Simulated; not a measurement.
# CH5BO: molecular dynamics, part 2 of 2

The plan is to follow the molecule's vibrations and see whether its bonds hold. The start is relaxed first. Runs: 100 steps of 0.5 fs under a Nosé-Hoover thermostat at 50 K; 100 steps of 0.5 fs at constant energy, with velocities drawn for 400 K; 100 steps of 0.5 fs under a Langevin thermostat at 400 K. SMILES of the start: CBO.

RKS B3LYP/def2-TZVP. The steps go on from the part before.

## 10. Positions and forces

Positions (Å) and forces (eV/Å):

```xyz
8
time_fs=6.0 T=179 dE=0.1716
B    -0.092    0.029   -0.031    1.744   -0.530   -1.363
C     0.052   -0.049    1.501   -0.448    0.003    1.182
H    -0.712   -0.600    2.071   -0.144   -0.099   -0.495
H     0.996   -0.447    1.876    0.205    0.116   -0.153
H    -0.094    0.962    1.899    0.261    0.138    0.009
O     0.920   -0.477   -0.874   -1.115    0.558    0.424
H     1.713   -0.898   -0.503   -0.612    0.210    0.252
H    -0.952    0.650   -0.607    0.110   -0.395    0.143
8
time_fs=12.5 T=240 dE=0.1242
B    -0.074    0.029   -0.055    0.907   -0.068    0.195
C     0.044   -0.059    1.511    0.471    0.976    0.275
H    -0.652   -0.699    2.058   -0.008   -0.028   -0.177
H     1.088   -0.316    1.798   -0.605   -0.015    0.039
H    -0.142    0.989    1.876    0.119   -0.816   -0.082
O     0.908   -0.475   -0.862   -0.492    0.214   -0.365
H     1.646   -0.937   -0.453   -0.143   -0.035    0.270
H    -0.886    0.710   -0.598   -0.248   -0.229   -0.154
8
time_fs=19.0 T=156 dE=0.1906
B    -0.032    0.032   -0.072   -1.945    1.304    1.417
C     0.044   -0.052    1.522    0.217   -0.622   -1.579
H    -0.603   -0.806    1.968   -0.016    0.054    0.082
H     1.077   -0.228    1.767    0.553   -0.430    0.521
H    -0.180    0.912    1.895   -0.570    1.020    0.677
O     0.888   -0.471   -0.858    1.262   -0.949   -1.035
H     1.512   -0.972   -0.328    0.527   -0.241   -0.137
H    -0.890    0.668   -0.628   -0.029   -0.136    0.053
8
time_fs=25.0 T=253 dE=0.1150
B    -0.041    0.069   -0.051   -0.076   -0.065   -0.428
C     0.055   -0.043    1.504    0.180    0.719    1.143
H    -0.554   -0.877    1.893   -0.022    0.232   -0.158
H     1.096   -0.246    1.867   -0.675    0.235   -0.245
H    -0.323    0.897    2.026    0.453   -1.127   -0.585
O     0.895   -0.488   -0.870    0.111   -0.456    0.689
H     1.478   -1.022   -0.303    0.239    0.191   -0.513
H    -0.925    0.589   -0.647   -0.209    0.271    0.098
8
time_fs=31.0 T=184 dE=0.1686
B    -0.055    0.105   -0.039    1.220   -1.060   -1.176
C     0.068   -0.026    1.503   -0.601   -0.858   -0.170
H    -0.528   -0.904    1.778   -0.128   -0.283   -0.147
H     1.028   -0.225    1.933    0.867    0.010    0.014
H    -0.406    0.724    2.077   -0.450    1.221    0.522
O     0.902   -0.512   -0.872   -1.144    0.559    0.772
H     1.559   -1.045   -0.398   -0.140    0.364   -0.025
H    -0.998    0.582   -0.625    0.376    0.047    0.211
8
time_fs=37.5 T=203 dE=0.1534
B    -0.029    0.109   -0.060    0.786   -0.483    0.763
C     0.065   -0.020    1.515   -0.432   -0.079    0.241
H    -0.508   -0.978    1.611    0.370    0.327    0.337
H     1.078   -0.169    1.947   -0.575    0.013   -0.266
H    -0.503    0.716    2.138    0.494   -0.436   -0.624
O     0.883   -0.525   -0.860   -0.858    0.609   -0.603
H     1.638   -0.972   -0.482    0.140   -0.009    0.494
H    -0.985    0.612   -0.558    0.073    0.059   -0.342
8
time_fs=44.0 T=188 dE=0.1652
B     0.017    0.101   -0.056   -1.644    1.036    1.172
C     0.050   -0.022    1.521    0.367    0.171   -0.939
H    -0.407   -1.007    1.573   -0.313   -0.349    0.588
H     1.059   -0.116    1.914    0.136    0.007    0.277
H    -0.534    0.703    2.087    0.032   -0.112   -0.068
O     0.854   -0.528   -0.860    1.271   -0.400   -1.075
H     1.663   -0.844   -0.446    0.015   -0.258    0.078
H    -0.914    0.649   -0.591    0.136   -0.096   -0.032
8
time_fs=50.0 T=188 dE=0.1645
B     0.017    0.117   -0.021   -0.557   -0.243   -1.336
C     0.046   -0.030    1.504    0.375   -0.947    0.782
H    -0.364   -1.051    1.716    0.047    0.615   -0.117
H     1.050   -0.065    1.949   -0.074    0.168   -0.044
H    -0.564    0.683    2.036   -0.156    0.237    0.226
O     0.851   -0.537   -0.878    1.096    0.264    0.719
H     1.658   -0.796   -0.396   -0.307   -0.375   -0.425
H    -0.825    0.672   -0.644   -0.425    0.281    0.195
```

On run 2: The temperature starts at 400 K and averages 201 K in the second half, where it ranges from 150 to 278 K. About half is expected from a start at a minimum: kinetic energy passes into potential energy until both shares match. The total energy strays from its start by at most 0.15 meV/atom, 0.7 % of the mean kinetic energy, so a step of 0.5 fs is short enough over this time. No bond forms or breaks.

## 11. Run 3

100 steps of 0.5 fs under a Langevin thermostat at 400 K, starting from the last frame of an earlier run, with new velocities.

File input.yaml:

```yaml
crystal:
  periodic: [false, false, false]
  atoms:
    - { symbol: B, position_ang: [0.017421, 0.117173, -0.021114] }
    - { symbol: C, position_ang: [0.045791, -0.029637, 1.503742] }
    - { symbol: H, position_ang: [-0.363905, -1.050773, 1.715636] }
    - { symbol: H, position_ang: [1.049705, -0.065123, 1.949153] }
    - { symbol: H, position_ang: [-0.564309, 0.682883, 2.035836] }
    - { symbol: O, position_ang: [0.850988, -0.537312, -0.878042] }
    - { symbol: H, position_ang: [1.658433, -0.795663, -0.396132] }
    - { symbol: H, position_ang: [-0.825236, 0.672325, -0.643795] }
basis:
  gaussian: { orbitals: def2-TZVP }
hamiltonian:
  xc: b3lyp
md:
  timestep: 0.5
  n_steps: 100
  ensemble: nvt_langevin
  temperature: 400.0
  initial_velocities: maxwell_boltzmann
  seed: 58974
  friction: 0.001
```

Command:

```sh
dft run input.yaml --threads 2 --pin off --max-ram 3072MiB --backend cpu --events-out ev --progress --plain --runs-dir out
```

The program printed (excerpt; [...] marks lines left out):

```text
Warning: RAYON_NUM_THREADS=2 ignored (pool sized by the plan → 2); use --threads N
[...]
Functional definition: B3LYP
[...]
720 factors; their error is unknown
[...]
mean field -3845.02405245 eV, -141.3020276767 hartree, gradient 1.5e-5 eV, S^2 0.000000; 0 other end points of the search recorded, 0 dependent functions left out
[...]
reference -3845.02428160 eV, -141.3020360976 hartree; 12, 12 occupied and 111, 111 virtual orbitals, 720 factors
md step     0: t =     0.00 fs  T =   350.0 K  F+E_penalty+E_count = -3845.02405245 eV  E_kin = 0.361928 eV  (25 SCF iters)
[...]
md step    12: t =     6.00 fs  T =   313.4 K  F+E_penalty+E_count = -3844.97771632 eV  E_kin = 0.324127 eV  (29 SCF iters)
[...]
md step    24: t =    12.00 fs  T =   284.3 K  F+E_penalty+E_count = -3844.96610229 eV  E_kin = 0.293954 eV  (29 SCF iters)
[...]
md step    36: t =    18.00 fs  T =   210.0 K  F+E_penalty+E_count = -3844.89749397 eV  E_kin = 0.217152 eV  (30 SCF iters)
[...]
md step    48: t =    24.00 fs  T =   303.5 K  F+E_penalty+E_count = -3844.97723875 eV  E_kin = 0.313869 eV  (45 SCF iters)
md step    49: t =    24.50 fs  T =   298.1 K  F+E_penalty+E_count = -3844.97925419 eV  E_kin = 0.308256 eV  (29 SCF iters)
```

## 12. The output, continued: dynamics from the last frame of an earlier run

The log, continued (excerpt; [...] marks lines left out):

```text
md step    50: t =    25.00 fs  T =   289.0 K  F+E_penalty+E_count = -3844.97889212 eV  E_kin = 0.298877 eV  (30 SCF iters)
[...]
md step    62: t =    31.00 fs  T =   262.6 K  F+E_penalty+E_count = -3844.93426735 eV  E_kin = 0.271587 eV  (29 SCF iters)
[...]
md step    74: t =    37.00 fs  T =   322.3 K  F+E_penalty+E_count = -3844.97028842 eV  E_kin = 0.333297 eV  (29 SCF iters)
[...]
md step    86: t =    43.00 fs  T =   382.5 K  F+E_penalty+E_count = -3844.99345209 eV  E_kin = 0.395532 eV  (30 SCF iters)
[...]
md step    98: t =    49.00 fs  T =   292.4 K  F+E_penalty+E_count = -3844.91272519 eV  E_kin = 0.302353 eV  (31 SCF iters)
[...]
md step    99: t =    49.50 fs  T =   289.3 K  F+E_penalty+E_count = -3844.91258088 eV  E_kin = 0.299205 eV  (31 SCF iters)
[...]
md step   100: t =    50.00 fs  T =   291.4 K  F+E_penalty+E_count = -3844.91715256 eV  E_kin = 0.301346 eV  (46 SCF iters)
Total energy: -3844.91738296 eV, -141.2981076452 hartree
Atom 0 at    -0.066188     0.146501    -0.000235 Å, force     2.447055    -2.503118     0.139546 eV/Å
Atom 1 at     0.311713    -0.068305     1.519568 Å, force    -0.462312     0.947178     0.171988 eV/Å
Atom 2 at    -0.649724    -0.242229     1.976915 Å, force    -0.587653    -0.133747     0.486881 eV/Å
Atom 3 at     0.937283    -0.912090     1.860694 Å, force     0.196292     0.608733    -0.477892 eV/Å
Atom 4 at     0.599102     0.917279     1.957585 Å, force     0.235254    -0.705046    -0.050924 eV/Å
Atom 5 at     0.716020    -0.506861    -0.958148 Å, force    -0.842651     1.008304     0.252067 eV/Å
Atom 6 at     1.520156    -0.910619    -0.603962 Å, force    -0.316829     0.095941     0.069941 eV/Å
Atom 7 at    -1.054003     0.656902    -0.299323 Å, force    -0.669156     0.681755    -0.591606 eV/Å
Dipole moment:     0.190961    -0.056518     0.268899 e Å
```

Run time: 2 min. Hardware: 2 threads of Arm Neoverse V2, shared host; peak memory 0.19 GiB.

## 13. What the atoms did

The trajectory, every 4 steps (energies from step 0):

| time (fs) | T (K) | potential energy change (meV/atom) |
| --- | --- | --- |
| 0.0 | 350 | 0.0 |
| 2.0 | 320 | 3.1 |
| 4.0 | 305 | 5.9 |
| 6.0 | 313 | 5.8 |
| 8.0 | 326 | 3.9 |
| 10.0 | 309 | 4.1 |
| 12.0 | 284 | 7.2 |
| 14.0 | 253 | 9.8 |
| 16.0 | 202 | 16.9 |
| 18.0 | 210 | 15.8 |
| 20.0 | 268 | 8.4 |
| 22.0 | 277 | 7.8 |
| 24.0 | 304 | 5.9 |
| 26.0 | 293 | 6.6 |
| 28.0 | 254 | 11.2 |
| 30.0 | 245 | 12.9 |
| 32.0 | 278 | 10.3 |
| 34.0 | 269 | 12.7 |
| 36.0 | 297 | 9.8 |
| 38.0 | 349 | 4.3 |
| 40.0 | 409 | -0.7 |
| 42.0 | 415 | 0.2 |
| 44.0 | 365 | 6.0 |
| 46.0 | 356 | 6.7 |
| 48.0 | 311 | 12.2 |
| 50.0 | 291 | 13.4 |

time (fs), T (K) and a bar:
```
      0.0        350 ####################
      2.0        320 ################
      4.5        305 ##############
      6.5        316 ################
      8.5        331 ##################
     11.0        299 #############
     13.0        271 ##########
     15.0        236 #####
     17.5        200 
     19.5        260 ########
     21.5        277 ##########
     24.0        304 ##############
     26.0        293 #############
     28.5        248 #######
     30.5        254 #######
     32.5        278 ###########
     35.0        274 ##########
     37.0        322 ################
     39.0        378 ########################
     41.5        423 ##############################
     43.5        374 #######################
     45.5        364 ######################
     48.0        311 ###############
     50.0        291 ############
```

## 14. Frames from the trajectory

Extended XYZ, with forces in eV/Å:

```xyz
8
time_fs=6.0 T=313 dE=0.0463
B     0.040    0.106   -0.022   -1.914   -0.008   -0.196
C     0.080   -0.029    1.538    0.070    0.560   -0.409
H    -0.415   -0.971    1.731   -0.629   -0.380    0.143
H     1.061   -0.185    1.993    0.056    0.541    0.107
H    -0.529    0.787    1.969    0.580   -0.481    0.261
O     0.828   -0.511   -0.902    1.632   -0.881    0.023
H     1.541   -1.018   -0.461   -0.257    0.340   -0.461
H    -0.946    0.548   -0.605    0.463    0.309    0.532
8
time_fs=12.5 T=280 dE=0.0626
B     0.014    0.089   -0.026    0.112   -0.646    0.963
C     0.117   -0.026    1.561   -0.672   -0.368   -0.596
H    -0.576   -0.887    1.772    0.617    0.466    0.135
H     1.068   -0.153    2.070    0.175   -0.356   -0.190
H    -0.364    0.831    2.016   -0.206    0.246    0.125
O     0.834   -0.497   -0.932   -0.777    0.437   -0.641
H     1.409   -1.193   -0.652    0.796   -0.275    0.555
H    -0.988    0.555   -0.448   -0.044    0.497   -0.351
8
time_fs=19.0 T=244 dE=0.0914
B    -0.013    0.053   -0.006    0.686    0.334   -0.466
C     0.138   -0.021    1.565    0.121    0.380    0.342
H    -0.598   -0.751    1.891   -0.081   -0.509    0.240
H     1.103   -0.216    2.062   -0.219   -0.341   -0.538
H    -0.231    0.890    2.065    0.022    0.008   -0.466
O     0.837   -0.485   -0.970   -1.323    0.201    0.572
H     1.383   -1.246   -0.746    0.210    0.316    0.389
H    -0.965    0.708   -0.418    0.583   -0.389   -0.074
8
time_fs=25.0 T=289 dE=0.0452
B    -0.012    0.026    0.012    1.147    0.458   -0.831
C     0.151   -0.015    1.575   -0.499   -0.927   -0.004
H    -0.576   -0.713    2.042    0.078    0.303   -0.289
H     1.116   -0.389    1.914    0.233    0.319    0.129
H    -0.108    0.976    1.979    0.366   -0.273   -0.031
O     0.813   -0.473   -0.993   -0.265   -0.932    1.350
H     1.428   -1.190   -0.717   -0.378    0.824   -0.127
H    -0.798    0.762   -0.449   -0.682    0.228   -0.197
8
time_fs=31.0 T=263 dE=0.0898
B     0.015    0.017    0.009   -1.470    1.963   -0.638
C     0.156   -0.030    1.580    0.940   -0.895   -0.792
H    -0.564   -0.631    2.138   -0.222    0.203   -0.183
H     1.143   -0.469    1.801   -0.096    0.315    0.379
H     0.104    1.014    1.888    0.048   -0.057    0.337
O     0.774   -0.472   -0.991    0.183   -0.404    0.317
H     1.478   -1.032   -0.677    0.610   -0.540    0.036
H    -0.770    0.825   -0.501    0.006   -0.586    0.546
8
time_fs=37.5 T=334 dE=0.0433
B     0.004    0.063   -0.006   -0.465    0.015    0.891
C     0.188   -0.065    1.563    1.493    1.220   -0.492
H    -0.615   -0.473    2.171   -0.055   -0.105   -0.110
H     1.170   -0.487    1.812   -0.288   -0.607    0.190
H     0.358    0.995    1.883   -0.546   -0.469   -0.037
O     0.745   -0.487   -0.980    0.469    0.038   -0.379
H     1.552   -0.913   -0.697    0.266   -0.496    0.186
H    -0.809    0.777   -0.430   -0.874    0.405   -0.250
8
time_fs=44.0 T=365 dE=0.0480
B    -0.038    0.123   -0.003    0.181   -1.154   -0.293
C     0.259   -0.077    1.534   -0.887    0.470    0.593
H    -0.662   -0.305    2.129    0.520   -0.248   -0.632
H     1.083   -0.697    1.901   -0.129   -0.147   -0.409
H     0.446    0.917    1.921    0.341    0.617    0.172
O     0.733   -0.508   -0.971    0.115    0.714    0.400
H     1.594   -0.896   -0.693   -1.105    0.299    0.046
H    -1.033    0.774   -0.371    0.964   -0.550    0.124
8
time_fs=50.0 T=291 dE=0.1069
B    -0.066    0.146    0.000    2.447   -2.503    0.140
C     0.312   -0.068    1.520   -0.462    0.947    0.172
H    -0.650   -0.242    1.977   -0.588   -0.134    0.487
H     0.937   -0.912    1.861    0.196    0.609   -0.478
H     0.599    0.917    1.958    0.235   -0.705   -0.051
O     0.716   -0.507   -0.958   -0.843    1.008    0.252
H     1.520   -0.911   -0.604   -0.317    0.096    0.070
H    -1.054    0.657   -0.299   -0.669    0.682   -0.592
```

On run 3: Against a set 400 K the second half averages 318 K with a spread of 55 K; 8 meV/atom has gone into potential energy, and a thermostat that acts over some 1000 fs has not made it up in 50 fs. No bond forms or breaks.

## 15. Results

The summary covers parts 1 to 2.

| quantity | value |
| --- | --- |
| relaxation of the start | 12 moves, 0.757 eV lower |
| run 1: length | 100 steps of 0.5 fs |
| run 1: temperature, first and last step | 50 and 30 K |
| run 1: temperature, second half | mean 27 K, from 13 to 35 K |
| run 1: potential energy, second half | +2 meV/atom from this run's first step |
| run 1: largest change of the conserved energy | 0.01 meV/atom |
| run 1: bonds formed or broken | 0 |
| run 2: length | 100 steps of 0.5 fs |
| run 2: temperature, first and last step | 400 and 188 K |
| run 2: temperature, second half | mean 201 K, from 150 to 278 K |
| run 2: potential energy, second half | +19 meV/atom from this run's first step |
| run 2: largest change of the total energy | 0.15 meV/atom |
| run 2: bonds formed or broken | 0 |
| run 3: length | 100 steps of 0.5 fs |
| run 3: temperature, first and last step | 350 and 291 K |
| run 3: temperature, second half | mean 318 K, from 239 to 429 K |
| run 3: potential energy, second half | +8 meV/atom from this run's first step |
| run 3: bonds formed or broken | 0 |

Mean temperatures of the second halves: 27 K, 201 K, 318 K. No bond formed or broke in any run. A run of 50 fs with 8 atoms shows the motion but fixes no equilibrium value. The nuclei move classically, without zero-point motion, which matters most for hydrogen.
